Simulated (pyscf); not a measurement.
This saddle point was located with ωB97X-D3(BJ)/def2-SVP in PySCF.

```xyz
9

F     -0.5042    -1.4952     0.8463
C     -1.1672    -0.3844     0.5675
C     -1.4549    -0.0517    -0.7298
F     -1.5793    -1.0119    -1.6534
H     -1.2469     0.3310     1.3900
H     -2.0785     0.8336    -0.8933
F      1.2013    -0.1179    -0.7281
C      0.2142     0.6584    -1.1368
F      0.3851     1.8229    -0.5223
```

Surface: singlet, charge 0. Lowest wavenumbers (cm⁻¹): 478i, 78, 148, 193, 222.

Problem. Name the species on either side of this saddle.

Solution. F–CH=CH–F (SMILES FC=CF) + F–C:–F (SMILES F[C]F) [singlet] <-> C₃H₂F₄ (SMILES FC1C(F)C1(F)F), a cycloaddition read from left to right: none broken and C–C, C–C formed. At ωB97M-D3(BJ)/def2-TZVP it lies +13.8 kcal/mol from the left side and +53.6 kcal/mol from the right (each side as separated species, with the difluoroethene and the cyclopropane taken as their trans isomers, whereas this saddle joins the cis ones). On the product side the descent ends in the cis cyclopropane (no frequency run), 2.6 kcal/mol over the trans isomer and 54.8 kcal/mol under the saddle at ωB97X-D3(BJ)/def2-TZVP. trans-F–CH=CH–F lies 11.0 kcal/mol over its isomer H₂C=C(F)–F (electronic energy, ωB97M-D3(BJ)/def2-TZVP). The trans isomer of cyclic C₃H₂F₄ (SMILES FC1C(F)C1(F)F) lies 17.0 kcal/mol over its isomer F–CH=C(F)–CH(F)–F (electronic energy, ωB97M-D3(BJ)/def2-TZVP). One saddle was located; it need not be the lowest between these sides. One closed-shell reference is unstable to symmetry breaking; treat the single-reference values with care.
